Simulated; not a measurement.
Input:

Input:
```yaml
crystal:
  periodic: [false, false, false]
  atoms:
    - {symbol: C, position_ang: [-0.00765201, 0.00466428, -0.11016720]}
    - {symbol: O, position_ang: [0.06716463, -0.04072056, 1.10546523]}
    - {symbol: O, position_ang: [0.01590056, -0.01200809, -1.23171942]}
    - {symbol: H, position_ang: [-0.61860949, 0.39384354, 1.67103665]}
basis:
  gaussian:
    orbitals: def2-TZVPD
hamiltonian:
  xc: {name: r2SCAN0}
total_charge: 1
output: {forces: true}
```

Predict the final energy.

-188.75625 Eh (r2SCAN0/def2-TZVPD). The basis has 126 functions.

It need not be the lowest isomer of its formula.
